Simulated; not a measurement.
Input (CCSD(T)/6-31G*):

Input:
```yaml
crystal:
  periodic: [false, false, false]
  atoms:
    - {symbol: C, position_ang: [-0.00000000, -0.00000000, -0.71905699]}
    - {symbol: N, position_ang: [0.00000000, 0.00000000, 0.41165659]}
    - {symbol: H, position_ang: [0.00000000, 0.00000000, 1.43274585]}
basis:
  gaussian:
    orbitals: 6-31G*
total_charge: 1
magnetization: {spin_polarized: true, initial_magnetization: 1}
correlation: {method: ccsd_t, electrons: outside_noble_gas}
```

End of the output:

```
integrals: 0.01 GiB planned
314 factors; integrals over basis functions are off by at most 4.3e-4 eV
mean field: 0.05 GiB planned
mean field evaluation 1: about -2510.9966 eV, gradient 3.3e1 eV
mean field evaluation 2: about -2510.9991 eV, gradient 3.3e1 eV
mean field evaluation 4: about -2515.7174 eV, gradient 3.2e0 eV
mean field evaluation 8: about -2516.0814 eV, gradient 5.6e-1 eV
mean field evaluation 16: about -2512.8968 eV, gradient 2.7e1 eV
mean field evaluation 32: about -2514.1406 eV, gradient 1.8e-6 eV
mean field evaluation 64: about -2514.1388 eV, gradient 6.3e-2 eV
mean field evaluation 96: about -2514.1406 eV, gradient 1.8e-6 eV
mean field evaluation 128: about -2506.1471 eV, gradient 1.3e1 eV
mean field evaluation 160: about -2514.1380 eV, gradient 3.6e-2 eV
mean field -2516.09861849 eV, -92.4649187565 hartree, gradient 1.2e-6 eV, S^2 1.027350; 5 other end points of the search recorded, 0 dependent functions left out
determinant -2516.09861849 eV, -92.4649187565 hartree, with singles and doubles -2522.95278650 eV, -92.7168047851 hartree
determinant -2514.14060913 eV, -92.3929632397 hartree, with singles and doubles -2520.51331067 eV, -92.6271557017 hartree
2 core orbitals not correlated
reference -2516.09861849 eV, -92.4649187565 hartree; 5, 4 occupied and 25, 26 virtual orbitals, 314 factors
second order -6.09413887 eV of doubles, -0.00000000 eV of singles
coupled cluster: 0.07 GiB planned
cycle   1  -6.85599376 eV  change   -1.8e-3 eV  update   2.6e-3
cycle   2  -6.85755487 eV  change   -1.6e-3 eV  update   1.8e-3
cycle   3  -6.85842779 eV  change   -8.7e-4 eV  update   7.2e-4
cycle   4  -6.85948614 eV  change   -1.1e-3 eV  update   3.4e-4
cycle   5  -6.86093405 eV  change   -1.4e-3 eV  update   1.4e-4
cycle   6  -6.86114696 eV  change   -2.1e-4 eV  update   5.8e-5
cycle   7  -6.86121365 eV  change   -6.7e-5 eV  update   2.5e-5
cycle   8  -6.86121216 eV  change    1.5e-6 eV  update   4.1e-6
coupled cluster: 0.07 GiB planned
perturbative correction -0.26205874 eV, -0.0096304811 hartree
Total energy: -2523.22188939 eV, -92.7266941340 hartree
```

The determinant is spin-contaminated: <S^2> is 1.03 against 0.75 for a pure state.
